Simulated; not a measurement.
Isolated molecules relaxed with PBE0-D4/def2-TZVP; ΔE leaves out vibrations. CBS: MP2 limit from def2 TZ/QZ plus the TZ coupled-cluster correction, frozen cores. This one scheme is used for every species. Triplets are unrestricted, without spin–orbit coupling. Each species was taken in one conformer, which may not be the lowest.

Reaction (formal loss of a carbene): `C=C(C)CF` → `C=C(C)F` + `[CH2]` (triplet)

`C=C(C)CF`:

```xyz
12

C     0.831    1.109   -0.674
C     0.097    0.163   -0.106
C    -1.368   -0.012   -0.346
C     0.682   -0.831    0.844
F     2.029   -0.643    1.049
H     0.387    1.821   -1.361
H     1.890    1.197   -0.469
H    -1.588   -1.004   -0.754
H    -1.742    0.735   -1.048
H    -1.936    0.080    0.585
H     0.538   -1.850    0.462
H     0.180   -0.766    1.818
```

`C=C(C)F`:

Cartesian coordinates in Å:
```
C -0.197 -0.560 1.280
C 0.167 -0.450 0.015
C 0.018 0.707 -0.896
F 0.761 -1.495 -0.595
H -0.025 -1.475 1.830
H -0.674 0.271 1.778
H 0.996 1.031 -1.261
H -0.582 0.430 -1.767
H -0.463 1.540 -0.384
```

`[CH2]` (triplet):

```xyz
3

C    -0.153   -0.188   -0.132
H    -0.669    0.751   -0.004
H     0.823   -0.563    0.135
```

```json
{"species": "`C=C(C)CF`", "HF/def2-TZVPP energy (Eh)": "-255.06569"}
{"species": "`C=C(C)F`", "HF/def2-TZVPP energy (Eh)": "-216.02135"}
{"species": "`[CH2]` (triplet)", "HF/def2-TZVPP energy (Eh)": "-38.93879"}
```

(1) Work out ΔE.

(2) What do rigid-rotor, harmonic-oscillator terms from PBE0-D4/def2-TZVP frequencies (298.15 K, 1 bar) make of the CCSD(T)/CBS value? (Best estimate.)

Largest T1 diagnostic among the species: 0.011.

## Answers

(1) ΔE = (-216.02135) + (-38.93879) − (-255.06569) = 0.10555 Eh = +277.1 kJ/mol. CCSD(T)/CBS gives +422.6 kJ/mol.

(2) Computed: ΔZPE = -30.2 kJ/mol, ΔH = +398.9 kJ/mol, ΔS = 163 J/(mol·K), ΔG = +350.4 kJ/mol. Open shells count their whole term as degenerate.

Leaving LDA and LC-ωPBE aside and taking each functional with its dispersion term where it has one, the values, not all of them listed here, spread over 38.6 kJ/mol, from r2SCAN0-D4 to ωB97X-V. LDA lies +72.6 kJ/mol from PBE without D4. At CCSD(T), def2-SVP lies −16.2 kJ/mol from the extrapolated value and def2-TZVPP −11.2 kJ/mol. The D4 term adds +10.8 kJ/mol with B3LYP and +5.8 kJ/mol with PBE0; it sums over pairs of atoms, weighted by their polarisabilities, and B3LYP, whose exchange is more repulsive, gets the larger term.

B3LYP here is the variant with VWN-RPA as its local correlation; programs differ in this.

Wall-clock times of runs on species here (3 to 12 atoms): PBE0-D4/def2-TZVPP single point (3 runs), 0.5 to 1.4 s each; LC-wPBE/def2-TZVPP single point (3 runs), 0.55 to 1.3 s each; r2SCAN0-D4/def2-TZVPP single point (3 runs), 0.81 to 2.6 s each; wB97X-V/def2-TZVPP single point (3 runs), 0.96 to 3.9 s each; CCSD(T)/def2-TZVPP single point (3 runs), 1 to 57 s each; PBE0-D4/def2-TZVP vibrational analysis (3 runs), 1.9 to 63 s each. They ran on 2 to 4 threads of various AMD EPYC and Arm Neoverse processors. The hosts were shared, so the times are rough. The program was a development build.
